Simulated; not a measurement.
Compare A (`COC1(F)C=C1`) with its isomer B (`CC1O/C1=C/F`).

Isolated molecules relaxed with PBE0-D4/def2-TZVP; ΔE leaves out vibrations. CCSD(T)/CBS adds triple-zeta CCSD(T) − MP2 to the extrapolated MP2 energy (def2 sets, frozen cores). Functionals use def2-TZVPP. B3LYP here is the variant with VWN-RPA as its local correlation; programs differ in this. One conformer a species, not always the lowest.

Task: Which is lower in electronic energy at CCSD(T)/CBS, and by how much? (Best estimate.)

Result: The calculation gave: B, by 10.1 kcal/mol.

Task: Give E(B) − E(A) in kcal/mol with CCSD(T)/def2-TZVPP, ωB97M-V, B3LYP, r2SCAN-D4, B3LYP-D4, HF/def2-TZVPP, PBE-D4. (Estimate.)

Result: the program gave: CCSD(T)/def2-TZVPP -11.1, ωB97M-V -10.3, B3LYP -12.8, r2SCAN-D4 -12.6, B3LYP-D4 -12.4, HF/def2-TZVPP -8.1, PBE-D4 -14.4. None reverses the order clearly.

Largest T1 diagnostic: 0.013.

In def2-TZVPP, CCSD(T) changes the Hartree–Fock value by −3.0 kcal/mol (the triples alone add −0.6 kcal/mol) and MP2 changes it by −2.0 kcal/mol. From PBE to PBE0 (25 % exact exchange), in def2-TZVPP and without D4, E(B) − E(A) moves by +2.3 kcal/mol.

Wall times of runs on species here (11 atoms): PBE-D4/def2-TZVPP single point (2 runs), 2.3 to 2.5 s each; CCSD(T)/def2-TZVPP single point (2 runs), 3.7 to 3.9 min each. They ran on 4 threads of Arm Neoverse V1 or Arm Neoverse V2. The hosts were shared with other jobs. The program was a development build.
